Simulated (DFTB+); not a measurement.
# C4H10N2 (piperazine): DFTB2-D4

What is the energy change on altering one bond length of C4H10N2 (piperazine) at DFTB2-D4? 

Program for the calculation: DFTB+ 25.1.

7 further runs of the same task are left out: 7 set aside as unsound or not needed.

**1. The molecule**

C4H10N2 has 16 atoms, charge 0, and is taken as a singlet. SMILES: `C1CNCCN1`. The coordinates come from a GFN2-xTB relaxation. The six-membered ring is boat-like, not the chair, which as a rule lies lower.

Bond lengths: C1–C2 1.547 Å, C2–N3 1.455 Å, N3–C4 1.453 Å, C4–C5 1.548 Å, C1–N6 1.449 Å, C5–N6 1.453 Å, C1–H7 1.094 Å, C1–H8 1.092 Å, C2–H9 1.104 Å, C2–H10 1.093 Å, N3–H11 1.014 Å, C4–H12 1.104 Å, C4–H13 1.091 Å, C5–H14 1.091 Å, C5–H15 1.095 Å, N6–H16 1.017 Å. Some angles: C1–C2–N3 108.3°, C2–C1–N6 111.8°, C2–N3–C4 111.4°, N3–C4–C5 107.5°, C4–C5–N6 112.1°, C1–N6–C5 110.3°, C1–C2–H9 109.8°, C1–C2–H10 110.7°, N3–C2–H9 112.6°, N3–C2–H10 107.4°.

**2. Energy and forces at DFTB2-D4**

input.xyz

```xyz
16

C     -0.680400     0.222010     1.223760
C      0.852820     0.033030     1.141360
N      1.260410     0.213050    -0.243670
C      0.447780    -0.586860    -1.144200
C     -0.983130     0.004030    -1.127930
N     -1.210430     0.851060     0.030590
H     -1.177700    -0.746460     1.328020
H     -0.944940     0.834190     2.088040
H      1.128840    -0.959380     1.538800
H      1.368660     0.792730     1.735040
H      2.244350    -0.007880    -0.350940
H      0.423670    -1.648920    -0.842560
H      0.876350    -0.528850    -2.145970
H     -1.164400     0.601330    -2.022160
H     -1.720980    -0.804360    -1.101220
H     -0.720910     1.731260    -0.106980
```

dftb_in.hsd

```
Geometry = xyzFormat {
  <<< "input.xyz"
}
Hamiltonian = DFTB {
  SCC = Yes
  SlaterKosterFiles = Type2FileNames {
    Prefix = "slakos/"
    Separator = ""
    Suffix = ".spl"
    LowerCaseTypeName = Yes
  }
  MaxAngularMomentum {
    C = "p"
    N = "p"
    H = "s"
  }
  SCCTolerance = 1e-08
  MaxSCCIterations = 300
  Filling = Fermi {
    Temperature [Kelvin] = 300
  }
  SpinPolarisation = Colinear {
    UnpairedElectrons = 0
  }
  SpinConstants {
    ShellResolvedSpin = No
    C = -0.023
    N = -0.026
    H = -0.072
  }
  Dispersion = DftD4 {
    s6 = 1.0
    s8 = 1.2916225
    s9 = 0.0
    a1 = 0.5965326
    a2 = 4.8778602
  }
}
Analysis {
  PrintForces = Yes
}
Options {
  WriteResultsTag = Yes
}
ParserOptions {
  ParserVersion = 14
}
```

Command:

```sh
$ dftb+ > output.log
```

The log of the run:

```text
|  DFTB+ development version (commit: a23bfb2)

Reading input file 'dftb_in.hsd'
Parser version: 14

--------------------------------------------------------------------------------
Reading SK-files:
./slakos/cc.spl
./slakos/cn.spl
./slakos/ch.spl
./slakos/nn.spl
./slakos/nh.spl
./slakos/hh.spl
Done.

Processed input in HSD format written to 'dftb_pin.hsd'

[... 41 lines left out ...]
***  Geometry step: 0

 iSCC Total electronic   Diff electronic      SCC error
    1   -0.15820329E+02    0.00000000E+00    0.49785572E+00
    2   -0.15826921E+02   -0.15820329E+02    0.11085904E+00
    3   -0.15831604E+02   -0.65924480E-02    0.72453195E-01
[... 9 lines of this table left out ...]
   13   -0.15834977E+02   -0.35527137E-14    0.10501904E-08

Total Energy:                      -15.3484034645 H         -417.6513 eV
Extrapolated to 0K:                -15.3484034645 H         -417.6513 eV
Total Mermin free energy:          -15.3484034645 H         -417.6513 eV
Force related energy:              -15.3484034645 H         -417.6513 eV

--------------------------------------------------------------------------------
--------------------------------------------------------------------------------
SCC                                    +       0.02 ( 81.2%)       0.02 ( 84.6%)
--------------------------------------------------------------------------------
Missing                                +       0.00 ( 18.8%)       0.00 ( 15.4%)
Total                                  =       0.03 (100.0%)       0.03 (100.0%)
--------------------------------------------------------------------------------
```

detailed.out:

```text
Fermi distribution function

Calculation with static geometry

********************************************************************************
 iSCC Total electronic   Diff electronic      SCC error
   13   -0.15834977E+02   -0.35527137E-14    0.10501904E-08
********************************************************************************

 Total charge:     0.00000000

 Atomic gross charges (e)
 Atom           Charge
    1      -0.00102720
    2      -0.01094794
    3      -0.28039043
    4      -0.00901465
    5      -0.00310436
    6      -0.28152294
    7       0.03955088
    8       0.03458111
    9       0.02295728
   10       0.03462172
   11       0.15624281
   12       0.02511160
   13       0.03648383
   14       0.03797485
   15       0.03373955
   16       0.16474387

[... 166 lines left out ...]
Band energy:                        -7.3814176501 H         -200.8586 eV
[... 7 lines left out ...]
Band energy:                        -7.3814176501 H         -200.8586 eV
[... 5 lines left out ...]
Energy H0:                         -15.8479882666 H         -431.2457 eV
Energy SCC:                          0.0130113587 H            0.3541 eV
Energy SPIN:                         0.0000000000 H            0.0000 eV
Total Electronic energy:           -15.8349769080 H         -430.8916 eV
Repulsive energy:                    0.4925665940 H           13.4034 eV
Dispersion energy:                  -0.0059931505 H           -0.1631 eV
Total energy:                      -15.3484034645 H         -417.6513 eV
Extrapolated to 0:                 -15.3484034645 H         -417.6513 eV
Total Mermin free energy:          -15.3484034645 H         -417.6513 eV
Force related energy:              -15.3484034645 H         -417.6513 eV

Non-constrained calculation

SCC converged

Total Forces
    1      0.009455216989      0.000257727936     -0.006114478156
    2     -0.016428895452      0.009108526124     -0.015876410843
    3     -0.016102330649     -0.004540165467      0.003975528570
[... 12 lines of this table left out ...]
   16      0.006881821962      0.018313652088     -0.003244935340

Maximal derivative component:        0.196300E-01 au

Dipole moment:    0.27213110   -0.13401651   -0.01124577 au
Dipole moment:    0.69168833   -0.34063602   -0.02858390 Debye
```

Run time: 0.12 s. Hardware: 1 thread of Intel Xeon Platinum 8375C at 2.90GHz (Ice Lake), shared host.

**3. The distorted shape**

dftb_in.hsd

```
Geometry = {
  TypeNames = {
    "C" "N" "H"
  }
  TypesAndCoordinates [Angstrom] = {
    1 -0.090104 0.868740 1.202391
    1 1.443116 0.679760 1.119991
    2 1.850706 0.859780 -0.265039
    1 1.038076 0.059870 -1.165569
    1 -0.392834 0.650760 -1.149299
    2 -0.620134 1.497790 0.009221
    3 -0.587404 -0.099730 1.306651
    3 -0.354644 1.480920 2.066671
    3 1.719136 -0.312650 1.517431
    3 1.958956 1.439460 1.713671
    3 2.834646 0.638850 -0.372309
    3 1.013966 -1.002190 -0.863929
    3 1.466646 0.117880 -2.167339
    3 -0.574104 1.248060 -2.043529
    3 -1.720980 -0.804360 -1.101220
    3 -0.130614 2.377990 -0.128349
  }
}

Hamiltonian = DFTB {
  SCC = Yes
  SlaterKosterFiles = Type2FileNames {
    Prefix = "slakos/"
    Separator = ""
    Suffix = ".spl"
    LowerCaseTypeName = Yes
  }
  MaxAngularMomentum = {
    C = "p"
    N = "p"
    H = "s"
  }
  SCCTolerance = 1e-08
  MaxSCCIterations = 300
  Filling = Fermi {
    Temperature [Kelvin] = 300
  }
  SpinPolarisation = Colinear {
    UnpairedElectrons = 0
  }
  SpinConstants = {
    ShellResolvedSpin = No
    C = -0.023
    N = -0.026
    H = -0.072
  }
  Dispersion = DftD4 {
    s6 = 1.0
    s8 = 1.2916225
    s9 = 0.0
    a1 = 0.5965326
    a2 = 4.8778602
  }
}

Analysis = {
  PrintForces = Yes
}

Options = {
  WriteResultsTag = Yes
}

ParserOptions = {
  ParserVersion = 14
}
```

Command:

```sh
$ dftb+ > output.log
```

The log of the run:

```text
|  DFTB+ development version (commit: a23bfb2)

Reading input file 'dftb_in.hsd'
Parser version: 14

--------------------------------------------------------------------------------
Reading SK-files:
./slakos/cc.spl
./slakos/cn.spl
./slakos/ch.spl
./slakos/nn.spl
./slakos/nh.spl
./slakos/hh.spl
Done.

Processed input in HSD format written to 'dftb_pin.hsd'

[... 43 lines left out ...]
 iSCC Total electronic   Diff electronic      SCC error
    1   -0.15697145E+02    0.00000000E+00    0.49331589E+00
    2   -0.15645669E+02   -0.15697145E+02    0.38197711E+00
    3   -0.15712067E+02    0.51475801E-01    0.10474405E+00
[... 11 lines of this table left out ...]
   15   -0.15717898E+02   -0.35527137E-14    0.42404454E-08

Total Energy:                      -15.2342728413 H         -414.5457 eV
Extrapolated to 0K:                -15.2342728413 H         -414.5457 eV
Total Mermin free energy:          -15.2342728413 H         -414.5457 eV
Force related energy:              -15.2342728413 H         -414.5457 eV

--------------------------------------------------------------------------------
--------------------------------------------------------------------------------
SCC                                    +       0.02 ( 84.0%)       0.02 ( 84.0%)
--------------------------------------------------------------------------------
Missing                                +       0.00 ( 16.0%)       0.00 ( 16.0%)
Total                                  =       0.02 (100.0%)       0.03 (100.0%)
--------------------------------------------------------------------------------
```

detailed.out:

```text
Fermi distribution function

Calculation with static geometry

********************************************************************************
 iSCC Total electronic   Diff electronic      SCC error
   15   -0.15717898E+02   -0.35527137E-14    0.42404454E-08
********************************************************************************

 Total charge:    -0.00000000

 Atomic gross charges (e)
 Atom           Charge
    1      -0.00998134
    2      -0.01099595
    3      -0.28536004
    4       0.00718295
    5       0.02525125
    6      -0.22795431
    7       0.05818735
    8       0.03874254
    9       0.02976929
   10       0.03778362
   11       0.16383483
   12       0.03992681
   13       0.04368518
   14       0.05638674
   15      -0.15023712
   16       0.18377819

[... 166 lines left out ...]
Band energy:                        -7.5162969919 H         -204.5288 eV
[... 7 lines left out ...]
Band energy:                        -7.5162969919 H         -204.5288 eV
[... 5 lines left out ...]
Energy H0:                         -15.7323113407 H         -428.0980 eV
Energy SCC:                          0.0144134498 H            0.3922 eV
Energy SPIN:                         0.0000000000 H            0.0000 eV
Total Electronic energy:           -15.7178978909 H         -427.7058 eV
Repulsive energy:                    0.4899500621 H           13.3322 eV
Dispersion energy:                  -0.0063250125 H           -0.1721 eV
Total energy:                      -15.2342728413 H         -414.5457 eV
Extrapolated to 0:                 -15.2342728413 H         -414.5457 eV
Total Mermin free energy:          -15.2342728413 H         -414.5457 eV
Force related energy:              -15.2342728413 H         -414.5457 eV

Non-constrained calculation

SCC converged

Total Forces
    1      0.008812534037     -0.000474019011     -0.004182921501
    2     -0.015330389682      0.009178402526     -0.015975126342
    3     -0.019664058218     -0.003207846960      0.006019407137
[... 12 lines of this table left out ...]
   16     -0.000128391799      0.022221339451     -0.005964945837

Maximal derivative component:        0.509562E-01 au

Dipole moment:    0.83948282    0.39426699    0.21598844 au
Dipole moment:    2.13375266    1.00212682    0.54898789 Debye
```

Wall time 0.1 s (1 thread of Intel Xeon Platinum 8375C at 2.90GHz (Ice Lake), shared host).

**4. Summary of results**

Level: DFTB2-D4.

| quantity | value |
| --- | --- |
| first shape: total energy | -15.34840 Eh |
| first shape: dipole moment | 0.77 D |
| first shape: HOMO energy | -5.06 eV |
| first shape: LUMO energy | 7.41 eV |
| first shape: HOMO–LUMO gap | 12.48 eV |
| first shape: dispersion energy | -15.74 kJ/mol |
| first shape: largest force on an atom | 1.265 eV/Å |
| distorted shape: total energy | -15.23427 Eh |
| distorted shape: dipole moment | 2.42 D |
| distorted shape: HOMO energy | -5.45 eV |
| distorted shape: LUMO energy | -2.71 eV |
| distorted shape: HOMO–LUMO gap | 2.74 eV |
| distorted shape: dispersion energy | -16.61 kJ/mol |
| distorted shape: largest force on an atom | 3.540 eV/Å |
| energy change with the C5–H15 bond stretched from 1.095 to 1.971 Å | 3.106 eV |

What this shows: With the C5–H15 bond stretched from 1.095 to 1.971 Å the energy rises by 3.11 eV (72 kcal/mol). The first shape isn't relaxed at this level, so the change isn't measured from a minimum. The largest force (first shape) is 1.26 eV/Å: the shape isn't a stationary point for this species at this level. The dipole (first shape) comes from point charges on the atoms alone, without atomic dipoles, so it is partial. The dipole (distorted shape) comes from point charges on the atoms alone, without atomic dipoles, so it is partial.
